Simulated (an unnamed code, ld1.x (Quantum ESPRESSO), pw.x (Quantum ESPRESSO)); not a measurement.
## Equation-of-state test of one PAW potential (Hf)

```json
{"Element": "Hf (Z = 72)", "Generator": "ld1.x (Quantum ESPRESSO) 7.5", "Type": "PAW", "Functional": "PBEsol", "Relativity": "scalar-relativistic", "Frozen core": "[Kr] 4d10 4f14", "Valence charge": "12", "Reference configuration": "5s2 5p6 5d2 6s2 6p0", "Partial waves": "5s (bound): rcut 1.65, rcutus 2.00 bohr; 6s (bound): rcut 1.65, rcutus 2.00 bohr; 5p (bound): rcut 1.75, rcutus 1.85 bohr; 6p (bound, empty): rcut 1.75, rcutus 1.85 bohr; 5d (bound): rcut 2.70, rcutus 2.95 bohr; 5d channel at 2.25 Ry: rcut 2.70, rcutus 2.95 bohr", "Local potential": "all-electron potential smoothed inside 2.25 bohr (lloc = -1)", "Core correction": "Bessel-smoothed model core inside 1.80 bohr", "Augmentation charge": "PSQ, radius 1.80 bohr"}
```

Crystal test: fcc Hf in pw.x 7.5, no spin, 13³ k-points, Fermi–Dirac smearing 0.01 Ry, cutoffs 50/400 Ry. The lattice is a test structure that the element need not adopt, and mesh and smearing are coarse.

pw.x input:

```
&control
  calculation='scf', prefix='x', pseudo_dir='./', outdir='./tmp', tstress=.true., disk_io='low'
/
&system
  ibrav=0, nat=1, ntyp=1, ecutwfc=50, ecutrho=400, nbnd=14,
  occupations='smearing', smearing='fd', degauss=0.01
/
&electrons
  conv_thr=1e-09, mixing_beta=0.4, electron_maxstep=70
/
ATOMIC_SPECIES
Hf 1.0 Hf.UPF
CELL_PARAMETERS angstrom
  0.00000000 2.21116910 2.21116910
  2.21116910 0.00000000 2.21116910
  2.21116910 2.21116910 0.00000000
ATOMIC_POSITIONS crystal
Hf 0.0000 0.0000 0.0000
K_POINTS automatic
13 13 13 0 0 0
```

```bash
pw.x < Hf.scf.in > Hf.scf.out
```

**Question.** How does the run end?

**Answer.** Failed (cdiaghg: S matrix not positive definite). The atomic test gives a lowest overlap eigenvalue of -0.17 in the s channel. The ghost test of this file was not conclusive. Its overlap operator is not positive definite. The log shows:

```
Message from routine setup:
     using ibrav=0 with symmetry is DISCOURAGED, use correct ibrav instead
     lattice parameter (alat)  =       5.9093  a.u.
     unit-cell volume          =     145.9125 (a.u.)^3
     number of electrons       =        12.00
     number of Kohn-Sham states=           14
     kinetic-energy cutoff     =      50.0000  Ry
     charge density cutoff     =     400.0000  Ry
     scf convergence threshold =      1.0E-09
     Exchange-correlation= SLA  PW   PSX  PSC
     number of k points=    84  Fermi-Dirac smearing, width (Ry)=  0.0100
     iteration #  1     ecut=    50.00 Ry     beta= 0.40
     Error in routine cdiaghg (56):
     S matrix not positive definite
```
